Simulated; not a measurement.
How the smallest direct gap on the k points sampled of solid bromine moves with the method

No measured value is used here.

```json
[
 {"level (code)": "LDA", "value (eV)": "1.49", "cell (Å³/atom)": "34.23"},
 {"level (code)": "PBE", "value (eV)": "1.64", "cell (Å³/atom)": "34.23"},
 {"level (code)": "RPBE", "value (eV)": "(withheld)", "cell (Å³/atom)": "34.23"},
 {"level (code)": "r²SCAN+SOC", "value (eV)": "1.78", "cell (Å³/atom)": "34.23"},
 {"level (code)": "HSE06", "value (eV)": "2.94", "cell (Å³/atom)": "40.05"},
 {"level (code)": "PBE0", "value (eV)": "3.72", "cell (Å³/atom)": "40.21"},
 {"level (code)": "G0W0@PBEsol", "value (eV)": "(withheld)", "cell (Å³/atom)": "34.23"}
]
```

Problem. Some entries are withheld; supply them.

Solution. 
- RPBE, value (eV): 1.71
- G0W0@PBEsol, value (eV): 3.07

The smallest gap is indirect and slightly lower at several levels, among them LDA, PBE (1.62 eV), RPBE and G0W0@PBEsol (3.02 eV). Computed values are for a static lattice. Levels without +SOC have no spin–orbit coupling; where heavier elements are present it shifts gaps, mostly down, and can invert bands.  HSE06, PBE0: the cell comes from a level without a dispersion term, so the molecules lie too far apart: the cell is much larger than the measured one, mostly by stretching along a. The step from the other levels to these two therefore mixes the change of functional with that of the cell. Values are at the measured cell (atoms relaxed with PBEsol); HSE06 at the level's own equilibrium cell; PBE0 at the level's own relaxed cell. Cutoffs and k meshes differ between the levels. The program's density-functional and Hartree–Fock values are scalar-relativistic unless marked +SOC, with PAW data made under PBE.
